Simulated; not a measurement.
Start from `N=C(O)F` and change one atom or group to get `C/N=C(/O)F`.

PBE0-D4/def2-TZVP geometries, multiplicity 1. Each molecule was computed in one conformer, which needn't be the lowest.

| property | `N=C(O)F` |
| --- | --- |
| HOMO–LUMO gap (PBE0/def2-TZVPP) / eV | 9.40 |
| size of the dipole moment (B3LYP/def2-TZVPP) / D | 0.55 |
| ideal-gas entropy at 298 K and 1 bar (rigid rotor, harmonic PBE0-D4/def2-TZVP) / J/(mol·K) | 269 |
| HOMO–LUMO gap (B3LYP/def2-TZVPP) / eV | 8.74 |
| LUMO energy (ωB97M-V/def2-TZVPP) / eV | 2.30 |
| HOMO energy (B3LYP/def2-TZVPP) / eV | -8.33 |

(1) Give the same properties after the change, and the shifts. (An estimate is asked.)

Results:

(1) Computed: 
```
                                                                                  property  `C/N=C(/O)F`  shift
                                                      HOMO–LUMO gap (PBE0/def2-TZVPP) / eV          8.88  -0.52
                                          size of the dipole moment (B3LYP/def2-TZVPP) / D          0.94   0.39
ideal-gas entropy at 298 K and 1 bar (rigid rotor, harmonic PBE0-D4/def2-TZVP) / J/(mol·K)           307     38
                                                     HOMO–LUMO gap (B3LYP/def2-TZVPP) / eV          8.25  -0.49
                                                     LUMO energy (ωB97M-V/def2-TZVPP) / eV          2.46   0.16
                                                       HOMO energy (B3LYP/def2-TZVPP) / eV         -7.67   0.66
```

With PBE0 the HOMO rises by 0.68 eV and the LUMO rises by 0.16 eV, so the gap narrows by about 0.52 eV. PBE moves the HOMO by 0.61 eV and ωB97M-V by 0.73 eV. The zero-point energy changes by 72.9 kJ/mol with +9 modes. Dipoles are sizes alone; their direction can turn.

B3LYP here is the variant with VWN-RPA as its local correlation; programs differ in this.

Positive LUMOs are unbound, so they and the gaps depend on the basis.

Wall times of runs on species here (6 to 9 atoms): PBE0-D4/def2-TZVPP single point (2 runs), 1.2 to 1.7 s each; B97M-V/def2-TZVPP single point (2 runs), 4.3 to 6 s each; wB97M-V/def2-TZVPP single point (2 runs), 4.7 to 6.5 s each; PBE0-D4/def2-TZVP relaxation (2 runs), 15 to 28 s each; PBE0-D4/def2-TZVP vibrational analysis (2 runs), 36 to 78 s each. They ran on 2 to 4 threads of Arm Neoverse V2 (where recorded). Some hosts were shared, and the program was a development build.
